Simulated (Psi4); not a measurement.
# C2H4Si (ethynylsilane): HF/3-21G, part 2 of 2

Psi4 1.11.

## 3. The triplet: a single-point energy at UHF/3-21G

job.inp

```
memory 1600 MB

molecule {
  0 3
  C     -0.580700    -1.871400     0.172200
  C     -0.218500    -0.726500     0.062400
  Si     0.329800     1.004300    -0.103800
  H     -0.901000    -2.883500     0.269300
  H     -0.094500     1.528300    -1.425000
  H     -0.281700     1.818100     0.974900
  H      1.807900     1.062900     0.004400
  units angstrom
  symmetry c1
}

set reference uhf
set puream true
set e_convergence 1e-09
set d_convergence 1e-08
set scf_type pk
set maxiter 100

E, wfn = energy('scf/3-21G', return_wfn=True)
oeprop(wfn, 'MAYER_INDICES', 'QUADRUPOLE', 'WIBERG_LOWDIN_INDICES', title='SCF')
```

Started as:

```console
$ psi4 -i job.inp -o job.out -n 1
```

job.out:

```text
Psi4 1.11 release

   => Loading Basis Set <=

    Name: 3-21G
    Role: ORBITAL
    Keyword: BASIS

         ---------------------------------------------------------
                                   SCF
                              UHF Reference
                        1 Threads,   1525 MiB Core
         ---------------------------------------------------------

  ==> Geometry <==

    Molecular point group: c1
    Full point group: C1

    Geometry (in Angstrom), charge = 0, multiplicity = 3:

       Center              X                  Y                   Z               Mass
    ------------   -----------------  -----------------  -----------------  -----------------
         C           -0.583757463625    -1.843907016579     0.176959752734    12.000000000000
         C           -0.221557463625    -0.699007016579     0.067159752734    12.000000000000
         SI           0.326742536375     1.031792983421    -0.099040247266    27.976926534650
         H           -0.904057463625    -2.856007016579     0.274059752734     1.007825032230
         H           -0.097557463625     1.555792983421    -1.420240247266     1.007825032230
         H           -0.284757463625     1.845592983421     0.979659752734     1.007825032230
         H            1.804842536375     1.090392983421     0.009159752734     1.007825032230

  Running in c1 symmetry.

  Rotational constants: A =      2.84532  B =      0.16144  C =      0.16144 [cm^-1]
  Rotational constants: A =  85300.42220  B =   4839.89335  C =   4839.88315 [MHz]
  Nuclear repulsion =   83.047890735857266

  Charge       = 0
  Multiplicity = 3
  Electrons    = 30
  Nalpha       = 16
  Nbeta        = 14

  ==> Algorithm <==

  SCF Algorithm Type is PK.
  DIIS enabled.
  MOM disabled.
  Fractional occupation disabled.
  Guess Type is SAD.
  Energy threshold   = 1.00e-09
  Density threshold  = 1.00e-08
  Integral threshold = 1.00e-12

  ==> Primary Basis <==

  Basis Set: 3-21G
    Blend: 3-21G
    Number of shells: 25
    Number of basis functions: 39
    Number of Cartesian functions: 39
    Spherical Harmonics?: true
    Max angular momentum: 1

  ==> Integral Setup <==

  Using in-core PK algorithm.
   Calculation information:
      Number of atoms:                   7
      Number of AO shells:              25
      Number of primitives:             45
      Number of atomic orbitals:        39
      Number of basis functions:        39

      Integral cutoff                 1.00e-12
      Number of threads:                 1

  Performing in-core PK
  Using 609180 doubles for integral storage.
  We computed 47665 shell quartets total.
  Whereas there are 52975 unique shell quartets.

  ==> DiskJK: Disk-Based J/K Matrices <==

    J tasked:                  Yes
    K tasked:                  Yes
    wK tasked:                  No
    Memory [MiB]:             1144
    Schwarz Cutoff:          1E-12

  Minimum eigenvalue in the overlap matrix is 2.3007896166E-03.
  Reciprocal condition number of the overlap matrix is 6.3332406399E-04.
    Using symmetric orthogonalization.

  ==> Pre-Iterations <==

  SCF Guess: Superposition of Atomic Densities via on-the-fly atomic UHF (no occupation information).

   -------------------------
    Irrep   Nso     Nmo
   -------------------------
     A         39      39
   -------------------------
    Total      39      39
   -------------------------

  ==> Iterations <==

                        Total Energy        Delta E     RMS |[F,P]|

   @UHF iter SAD:  -363.95809020229768   -3.63958e+02   0.00000e+00
   @UHF iter   1:  -364.63837962832753   -6.80289e-01   7.53336e-03 ADIIS/DIIS
   @UHF iter   2:  -364.73449636768356   -9.61167e-02   5.15234e-03 ADIIS/DIIS
   @UHF iter   3:  -364.76956853553395   -3.50722e-02   1.69034e-03 ADIIS/DIIS
   @UHF iter   4:  -364.78304304534197   -1.34745e-02   7.03972e-04 ADIIS/DIIS
   @UHF iter   5:  -364.78521116792098   -2.16812e-03   3.43693e-04 ADIIS/DIIS
   @UHF iter   6:  -364.78567234035120   -4.61172e-04   2.06894e-04 ADIIS/DIIS
   @UHF iter   7:  -364.78598438380476   -3.12043e-04   1.04990e-04 ADIIS/DIIS
   @UHF iter   8:  -364.78611011954428   -1.25736e-04   6.26060e-05 DIIS
   @UHF iter   9:  -364.78617368494338   -6.35654e-05   3.26985e-05 DIIS
[... 66 lines of further cycles ...]
   @UHF iter  76:  -364.78619569892271   -4.57084e-09   5.59936e-08 DIIS
   @UHF iter  77:  -364.78619570282154   -3.89883e-09   8.88282e-07 DIIS
   @UHF iter  78:  -364.78619570530299   -2.48144e-09   8.43982e-07 DIIS
   @UHF iter  79:  -364.78619570701312   -1.71013e-09   1.82340e-07 DIIS
   @UHF iter  80:  -364.78619570723095   -2.17824e-10   1.00752e-07 DIIS
   @UHF iter  81:  -364.78619570726642   -3.54703e-11   1.08325e-07 DIIS
   @UHF iter  82:  -364.78619570726141    5.00222e-12   1.27667e-07 DIIS
   @UHF iter  83:  -364.78619570728506   -2.36469e-11   5.50514e-08 DIIS
   @UHF iter  84:  -364.78619570729029   -5.22959e-12   2.35101e-08 DIIS
   @UHF iter  85:  -364.78619570729109   -7.95808e-13   3.46137e-09 DIIS
  Energy and wave function converged.

  ==> Post-Iterations <==

   @Spin Contamination Metric:   1.791208242E-02
   @S^2 Expected:                2.000000000E+00
   @S^2 Observed:                2.017912082E+00
   @S   Expected:                1.000000000E+00
   @S   Observed:                1.000000000E+00

    Orbital Energies [Eh]
    ---------------------

    Alpha Occupied:

       1A    -68.314221     2A    -11.198685     3A    -11.190871
       4A     -6.119979     5A     -4.216577     6A     -4.216170
       7A     -4.214817     8A     -1.105495     9A     -0.807792
      10A     -0.728204    11A     -0.577689    12A     -0.574029
      13A     -0.502442    14A     -0.484239    15A     -0.432606
      16A     -0.216304

    Alpha Virtual:

      17A      0.142598    18A      0.172076    19A      0.234409
      20A      0.275928    21A      0.277541    22A      0.322735
      23A      0.412926    24A      0.482170    25A      0.485144
      26A      0.523323    27A      0.768579    28A      0.910900
      29A      0.965747    30A      1.054873    31A      1.123136
      32A      1.205990    33A      1.270976    34A      1.348213
      35A      1.353674    36A      1.356293    37A      1.516382
      38A      1.647963    39A      2.263991

    Beta Occupied:

       1A    -68.315354     2A    -11.174716     3A    -11.171751
       4A     -6.121734     5A     -4.217789     6A     -4.217683
       7A     -4.217614     8A     -0.986498     9A     -0.768672
      10A     -0.699104    11A     -0.536480    12A     -0.494093
      13A     -0.477329    14A     -0.397187

    Beta Virtual:

      15A      0.020799    16A      0.164177    17A      0.178976
      18A      0.208627    19A      0.291125    20A      0.302692
      21A      0.335481    22A      0.354007    23A      0.423893
      24A      0.483980    25A      0.489340    26A      0.542583
      27A      0.795383    28A      0.987790    29A      1.047738
      30A      1.140199    31A      1.195274    32A      1.229003
      33A      1.299371    34A      1.358928    35A      1.359606
      36A      1.368462    37A      1.533043    38A      1.678942
      39A      2.294372

    Final Occupation by Irrep:
              A
    DOCC [    14 ]
    SOCC [     2 ]
    NA   [    16 ]
    NB   [    14 ]

  @UHF Final Energy:  -364.78619570729109

   => Energetics <=

    Nuclear Repulsion Energy =             83.0478907358572656
    One-Electron Energy =                -666.9720490743549135
    Two-Electron Energy =                 219.1379626312065056
    Total Energy =                       -364.7861957072910855

  UHF NO Occupations:
  HONO-2 :   14  A 1.9951178
  HONO-1 :   15  A 1.0000000
  HONO-0 :   16  A 1.0000000
  LUNO+0 :   17  A 0.0048822
  LUNO+1 :   18  A 0.0020858
  LUNO+2 :   19  A 0.0010608
  LUNO+3 :   20  A 0.0007855

Computation Completed

Properties will be evaluated at   0.000000,   0.000000,   0.000000 [a0]

Properties computed using the SCF density matrix

 Multipole Moments:

 ------------------------------------------------------------------------------------
     Multipole            Electronic (a.u.)      Nuclear  (a.u.)        Total (a.u.)
 ------------------------------------------------------------------------------------

 L = 1.  Multiply by 2.5417464519 to convert [e a0] to [Debye]
 Dipole X            :         -0.5901925            0.4931733           -0.0970192
 Dipole Y            :         -1.8792212            1.5559807           -0.3232405
 Dipole Z            :          0.1941469           -0.1496803            0.0444666
 Magnitude           :                                                    0.3404033

 ------------------------------------------------------------------------------------

	total time  =          1 seconds =       0.02 minutes

Properties will be evaluated at   0.000000,   0.000000,   0.000000 [a0]

Properties computed using the SCF density matrix

 Multipole Moments:

 ------------------------------------------------------------------------------------
     Multipole            Electronic (a.u.)      Nuclear  (a.u.)        Total (a.u.)
 ------------------------------------------------------------------------------------

 L = 1.  Multiply by 2.5417464519 to convert [e a0] to [Debye]
 Dipole X            :         -0.5901925            0.4931733           -0.0970192
 Dipole Y            :         -1.8792212            1.5559807           -0.3232405
 Dipole Z            :          0.1941469           -0.1496803            0.0444666
 Magnitude           :                                                    0.3404033

 L = 2.  Multiply by 1.3450342976 to convert [e a0^2] to [Debye ang]
 Quadrupole XX       :        -49.7479885           28.5656377          -21.1823508
 Quadrupole XY       :        -55.6805088           57.0658800            1.3853711
 Quadrupole XZ       :          5.3814844           -5.4772329           -0.0957485
 Quadrupole YY       :       -208.1076293          190.7249168          -17.3827125
 Quadrupole YZ       :         16.9945609          -17.2995834           -0.3050225
 Quadrupole ZZ       :        -33.7643940           12.1569222          -21.6074717
 Traceless XX        :         47.4586821          -48.5835212           -1.1248391
 Traceless YY        :       -110.9009587          113.5757579            2.6747991
 Traceless ZZ        :         63.4422766          -64.9922367           -1.5499600

 ------------------------------------------------------------------------------------

  Mayer Bond Indices:

  Total Bond Index:
  Irrep: 1 Size: 7 x 7

                 1                   2                   3                   4                   5

    1     0.00000000000000     2.09392278361283     0.02179329686789     0.84004187603414     0.00505309054512
    2     2.09392278361283     0.00000000000000     0.63238782308242     0.01586905863118     0.01813960351770
    3     0.02179329686789     0.63238782308242     0.00000000000000     0.00370430249747     0.87094842927580
    4     0.84004187603414     0.01586905863118     0.00370430249747     0.00000000000000     0.00013560480051
    5     0.00505309054512     0.01813960351770     0.87094842927580     0.00013560480051     0.00000000000000
    6     0.01195549453616     0.00097610796768     0.90787315480722     0.00012586441978     0.01232572334917
    7     0.01140389037638     0.00232451936606     0.90539752818742     0.00012632770679     0.01272508364785

                 6                   7

    1     0.01195549453616     0.01140389037638
    2     0.00097610796768     0.00232451936606
    3     0.90787315480722     0.90539752818742
    4     0.00012586441978     0.00012632770679
    5     0.01232572334917     0.01272508364785
    6     0.00000000000000     0.00923557243403
    7     0.00923557243403     0.00000000000000

  Alpha Contribution:
  Irrep: 1 Size: 7 x 7

                 1                   2                   3                   4                   5

    1     0.00000000000000     0.94953978831242     0.01642602206815     0.38878790243175     0.00438301950463
    2     0.94953978831242     0.00000000000000     0.31977265554406     0.00160359499611     0.01282931782679
    3     0.01642602206815     0.31977265554406     0.00000000000000     0.00155688347346     0.39645076234303
    4     0.38878790243175     0.00160359499611     0.00155688347346     0.00000000000000     0.00007889778739
    5     0.00438301950463     0.01282931782679     0.39645076234303     0.00007889778739     0.00000000000000
    6     0.00617354148512     0.00140426666923     0.44723187268011     0.00007423705704     0.00837539754596
    7     0.00601994029839     0.00229890490138     0.44350272854942     0.00007449495549     0.00892172966945

                 6                   7

    1     0.00617354148512     0.00601994029839
    2     0.00140426666923     0.00229890490138
    3     0.44723187268011     0.44350272854942
    4     0.00007423705704     0.00007449495549
    5     0.00837539754596     0.00892172966945
    6     0.00000000000000     0.00334147091560
    7     0.00334147091560     0.00000000000000

  Beta Contribution:
  Irrep: 1 Size: 7 x 7

                 1                   2                   3                   4                   5

    1     0.00000000000000     1.14438299530041     0.00536727479974     0.45125397360239     0.00067007104049
    2     1.14438299530041     0.00000000000000     0.31261516753836     0.01426546363507     0.00531028569092
    3     0.00536727479974     0.31261516753836     0.00000000000000     0.00214741902401     0.47449766693277
    4     0.45125397360239     0.01426546363507     0.00214741902401     0.00000000000000     0.00005670701313
    5     0.00067007104049     0.00531028569092     0.47449766693277     0.00005670701313     0.00000000000000
    6     0.00578195305105    -0.00042815870155     0.46064128212711     0.00005162736274     0.00395032580321
    7     0.00538395007799     0.00002561446468     0.46189479963800     0.00005183275130     0.00380335397840

                 6                   7

    1     0.00578195305105     0.00538395007799
    2    -0.00042815870155     0.00002561446468
    3     0.46064128212711     0.46189479963800
    4     0.00005162736274     0.00005183275130
    5     0.00395032580321     0.00380335397840
    6     0.00000000000000     0.00589410151843
    7     0.00589410151843     0.00000000000000

  Atomic Valences:

 #  #
 Irrep: 1
      1:    2.984170431972526
      2:    2.763619896177883
      3:    3.342104534718227
      4:    0.860003034089879
      5:    0.919327535136160
      6:    0.942491917514057
      7:    0.941212921718531

  Wiberg Bond Indices using Orthogonal Lowdin Orbitals:

  Total Bond Index:
  Irrep: 1 Size: 7 x 7

                 1                   2                   3                   4                   5

    1     0.00000000000000     2.08870956537098     0.08597911034278     0.91860693008408     0.00827545836688
    2     2.08870956537098     0.00000000000000     0.97200551547092     0.05268370417326     0.04558534856933
    3     0.08597911034278     0.97200551547092     0.00000000000000     0.01095195597082     0.91372420976138
    4     0.91860693008408     0.05268370417326     0.01095195597082     0.00000000000000     0.00007403026769
    5     0.00827545836688     0.04558534856933     0.91372420976138     0.00007403026769     0.00000000000000
    6     0.01576753174505     0.01602085180051     0.94945044787897     0.00007436735570     0.00822181222265
    7     0.01516399635254     0.01829044513899     0.94691227320793     0.00007433847789     0.00862367874074

                 6                   7

    1     0.01576753174505     0.01516399635254
    2     0.01602085180051     0.01829044513899
    3     0.94945044787897     0.94691227320793
    4     0.00007436735570     0.00007433847789
    5     0.00822181222265     0.00862367874074
    6     0.00000000000000     0.00549075649279
    7     0.00549075649279     0.00000000000000

  Alpha Contribution:
  Irrep: 1 Size: 7 x 7

                 1                   2                   3                   4                   5

    1     0.00000000000000     1.06073248525732     0.05079390197646     0.44563428187931     0.00759991552029
    2     1.06073248525732     0.00000000000000     0.50338284200287     0.02651669239681     0.03498484005051
    3     0.05079390197646     0.50338284200287     0.00000000000000     0.00618545067065     0.42615654706338
    4     0.44563428187931     0.02651669239681     0.00618545067065     0.00000000000000     0.00005134217976
    5     0.00759991552029     0.03498484005051     0.42615654706338     0.00005134217976     0.00000000000000
    6     0.00837866728046     0.01060646743002     0.46866813842497     0.00005306333015     0.00599873357446
    7     0.00830458080364     0.01248178763213     0.46550266630776     0.00005294516105     0.00648922150927

                 6                   7

    1     0.00837866728046     0.00830458080364
    2     0.01060646743002     0.01248178763213
    3     0.46866813842497     0.46550266630776
    4     0.00005306333015     0.00005294516105
    5     0.00599873357446     0.00648922150927
    6     0.00000000000000     0.00199122609101
    7     0.00199122609101     0.00000000000000

  Beta Contribution:
  Irrep: 1 Size: 7 x 7

                 1                   2                   3                   4                   5

    1     0.00000000000000     1.02797708011366     0.03518520836632     0.47297264820477     0.00067554284659
    2     1.02797708011366     0.00000000000000     0.46862267346804     0.02616701177645     0.01060050851882
    3     0.03518520836632     0.46862267346804     0.00000000000000     0.00476650530016     0.48756766269801
    4     0.47297264820477     0.02616701177645     0.00476650530016     0.00000000000000     0.00002268808793
    5     0.00067554284659     0.01060050851882     0.48756766269801     0.00002268808793     0.00000000000000
    6     0.00738886446460     0.00541438437049     0.48078230945400     0.00002130402555     0.00222307864820
    7     0.00685941554890     0.00580865750686     0.48140960690017     0.00002139331685     0.00213445723147

                 6                   7

    1     0.00738886446460     0.00685941554890
    2     0.00541438437049     0.00580865750686
    3     0.48078230945400     0.48140960690017
    4     0.00002130402555     0.00002139331685
    5     0.00222307864820     0.00213445723147
    6     0.00000000000000     0.00349953040179
    7     0.00349953040179     0.00000000000000

  Atomic Valences:

 #  #
 Irrep: 1
      1:    3.132502592262315
      2:    3.193295430523995
      3:    3.879023512632800
      4:    0.982465326329432
      5:    0.984504537928680
      6:    0.995025767495683
      7:    0.994555488410891

    Psi4 run time: 0:00:01.24
```

It took 2.4 s on 1 thread of AMD EPYC 7R43 (Zen 3), shared host; peak memory 0.18 GiB.

## 4. Summary of results

This closing draws on all 2 parts.

At HF/3-21G:

```
                                        quantity          value
                           singlet: total energy  -364.96409 Eh
                          singlet: dipole moment         0.48 D
                            singlet: HOMO energy      -10.94 eV
                            singlet: LUMO energy        4.26 eV
                          singlet: HOMO–LUMO gap       15.20 eV
               singlet: largest force on an atom     2.312 eV/Å
                           triplet: total energy  -364.78620 Eh
                          triplet: dipole moment         0.87 D
     triplet: HOMO energy (highest over α and β)       -5.89 eV
      triplet: LUMO energy (lowest over α and β)        0.57 eV
                                   triplet: ⟨S²⟩          2.018
vertical energy of the triplet above the singlet       4.841 eV
```

At this shape the triplet lies 4.84 eV (467 kJ/mol) above the singlet. The largest force (singlet) is 2.31 eV/Å: the shape isn't a stationary point for this species at this level.
